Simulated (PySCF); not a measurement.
These are PBE-D3(BJ)/def2-TZVP // PBE0-D3(BJ)/def2-SVP in PySCF values and carry that method's errors. Gas-phase values, no solvent. 

Reference species (SMILES): `O` (neutral, multiplicity 1).

- HOMO: -6.98 eV
- dipole moment: 2.05 D

Changed species: `c1ccncc1` (free base pyridine; the reference has free base H2O).

Task: Give the shifts of the HOMO and dipole moment.

Result: the HOMO rises by 1.15 eV, to -5.83 eV; the dipole moment rises by 0.10 D, to 2.15 D.
